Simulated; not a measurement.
Input for the program: R-BHLYP/def2-TZVPP on SO2 (SMILES O=S=O), 2S+1 = 1, a spin state set in the input, which need not be the lowest, at the other state's geometry.

Input:
```yaml
crystal:
  periodic: [false, false, false]
  atoms:
    - {symbol: O, position_ang: [-1.32641477, -0.37201973, 0.00000000]}
    - {symbol: S, position_ang: [-0.00743390, 0.34312121, 0.00000000]}
    - {symbol: O, position_ang: [1.34128257, -0.31422269, 0.00000000]}
basis:
  gaussian:
    orbitals: def2-TZVPP
hamiltonian:
  xc: {name: BHLYP}
```

The head of its log:

```
WARN dft: RAYON_NUM_THREADS=1 ignored (pool sized by the plan → 1); use --threads N
Functional definition: BHLYP
integrals: 0.03 GiB planned
689 factors; their error is unknown
mean field: 0.27 GiB planned
mean field evaluation 1: about -14921.8483 eV, gradient 6.1e1 eV
mean field evaluation 2: about -14911.4254 eV, gradient 9.9e1 eV
```

Problem. Give the final energy of this run.

Solution. -548.6002 hartree.
